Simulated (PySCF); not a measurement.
divinylacetylene, C6H6, SMILES C=CC#CC=C, point group C2h.

Force field and properties: PBE0/pcSseg-1 (PySCF, grid level 2). Vibrational terms come from second-order perturbation theory with semi-diagonal cubic constants, by steps of ±0.6 along the normal coordinates of each isotopologue. The parent has the commonest isotopes.

Equilibrium geometry (Å):

```
atom        x        y        z
  C1   2.9804   0.3475   0.0550
  C2   1.9409  -0.3666   0.4996
  C3   0.5863  -0.0977   0.1907
  C4  -0.5855   0.0972  -0.0487
  C5  -1.9401   0.3662  -0.3576
  C6  -2.9796  -0.3479   0.0870
  H7   3.9965   0.0812   0.3344
  H8   2.8429   1.2093  -0.5943
  H9   2.1199  -1.2248   1.1496
 H10  -2.1191   1.2243  -1.0076
 H11  -2.8421  -1.2097   0.7363
 H12  -3.9957  -0.0816  -0.1924
```

Question: Give the equilibrium and ground-state rotational constants (MHz) of parent; ¹³C at 3.

Answer: 
| species | Ae | Be | Ce | A0 | B0 | C0 | Δ0 (u Å²) | harmonic ZPE (cm⁻¹) |
| --- | --- | --- | --- | --- | --- | --- | --- | --- |
| parent | 26923 | 1362.3 | 1296.7 | 26790 | 1359.2 | 1294.5 | -0.267 | 20898 |
| ¹³C at 3 | 26896 | 1361 | 1295.5 | 26764 | 1358 | 1293.3 | -0.267 | 20855 |

Δ0 = Ic − Ia − Ib from the ground-state constants.

Question: How is the parent's vibrational correction B0 − Be made up?

Answer: 
```csv
axis,harmonic,Coriolis,cubic,total (MHz)
a,100,-390,156,-133
b,0.725,-1.24,-2.53,-3.05
c,0.38,-0.637,-1.93,-2.19
```

Question: And its quartic centrifugal distortion constants from the harmonic force field?

Answer: Asymmetric top, A reduction, Ir representation: ΔJ = 0.0824 kHz, ΔJK = -6.18 kHz, ΔK = 326 kHz, δJ = 0.00847 kHz, δK = 0.951 kHz.

A mode lies under 250 cm⁻¹, where this perturbation treatment is rough.

Run time: the PySCF run behind this (12 atoms in its input) took 28 min of wall time on one thread of Intel Xeon 6975P-C, with a peak memory of 0.66 GiB. The host was shared with other jobs.
